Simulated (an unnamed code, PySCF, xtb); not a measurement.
Noncovalent pair: CH2O (SMILES C=O) (first 4 atoms) with CH2O (SMILES C=O); geometry from B3LYP-D3(BJ)/def2-TZVP, rigid monomers moved along the line of their centres of mass till C1···O6 is 3.75 Å.
(charge 0, multiplicity 1):
```xyz
8

C      0.43441    -0.15438    -0.13976
O     -0.14454     0.89753    -0.22197
H     -0.10029    -1.12087    -0.13962
H      1.53565    -0.21591    -0.08095
C     -0.05061     0.47690     3.92851
O      0.51605    -0.52972     3.59419
H     -0.21464     0.71628     4.99485
H     -0.42874     1.20074     3.18501
```

Interaction energies are E(AB) − E(A) − E(B) at the monomers' geometry in the complex; basis-set methods are counterpoise corrected. Rows marked so take none.

Cores are frozen in the correlated methods. CBS(a, b) extrapolates the correlation energy as X⁻³ and adds the Hartree–Fock energy of set b. Rows in 3-21G, 6-31G* carry no dispersion term and start afresh at each structure (6-31G* with six Cartesian d functions). MP2/6-31G* freezes PySCF's default core.

The values were computed with the unnamed code with Gaussian orbitals; PySCF for 3-21G rows, 6-31G* rows, the dispersion terms; xtb for the GFN methods.

```csv
level,interaction energy (kJ/mol)
GFN1-xTB,-8.0
BP86/6-31G* (no counterpoise),-5.0
r2SCAN/def2-TZVPPD,[?]
B3LYP/3-21G (no counterpoise),[?]
B3LYP/6-31G*,-5.0
B3LYP-D3(BJ)/def2-TZVPPD,-8.5
MP2/6-31G* (no counterpoise),-7.9
CCSD(T)/aug-cc-pVDZ,-8.0
"MP2/CBS(aug-cc-pVDZ, aug-cc-pVTZ) + ΔCCSD(T)/aug-cc-pVDZ",-8.3
```

### Question
Fill in the missing entries.

### Answer

- r2SCAN/def2-TZVPPD, interaction energy (kJ/mol): -7.5
- B3LYP/3-21G (no counterpoise), interaction energy (kJ/mol): -5.6
